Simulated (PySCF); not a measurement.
Gas-phase reaction: 2 CH + CHF₃ ⇌ CH₃F + 2 CF

Method: PySCF energies plus ideal-gas RRHO corrections (1 bar). Table values come from the NASA 1993 polynomials. After a fit of one offset per element over all species, the range-separated, M06-2X, PBE0/def2-QZVP and CCSD(T)/def2-TZVPP enthalpies, where run, lie to one side of the table for CF (-15 kJ/mol): a fault of the table's entry, another state or a shared error of the levels is possible; this was not checked at source. † marks an energy on the PBE0/def2-TZVP geometry and frequencies. Open shells (unrestricted): CH (multiplicity 2, electronic degeneracy 4), CF (multiplicity 2, electronic degeneracy 4); the rest are closed-shell singlets. Spin-orbit splitting is ignored; it lowers the true energy and changes the entropy of CH, CF. B3LYP is the form with VWN-RPA correlation. For this reaction the table lies outside the span of B3LYP, M06-2X, PBE0, r2SCAN, ωB97M-V, ωB97X-V in their largest bases here; which side is off was not settled. The harmonic model lacks anharmonicity and excited electronic states, which grow with temperature; levels with a mode under 35 cm⁻¹ are left out. The table's entry may be an old estimate for CH, CHF₃, CH₃F, CF (not checked at source). Warning, spin contamination: CH (B3LYP/def2-TZVP†, BLYP/def2-TZVP†, PBE0/def2-QZVP†, PBE0/def2-SVP†, ωB97M-V/def2-TZVP†).

```
level               ΔH°(298 K), kJ  minus table  ΔG°(2500 K), kJ
------------------  --------------  -----------  ---------------
table                       -228.6            -           -255.2
B3LYP/def2-TZVP†            -257.0        -28.4           -285.1
BLYP/def2-TZVP†             -274.4        -45.8           -302.5
PBE0/def2-QZVP†             -256.1        -27.5           -284.2
PBE0/def2-SVP†              -243.9        -15.3           -272.0
ωB97M-V/def2-TZVP†          -249.1        -20.5           -277.2
```
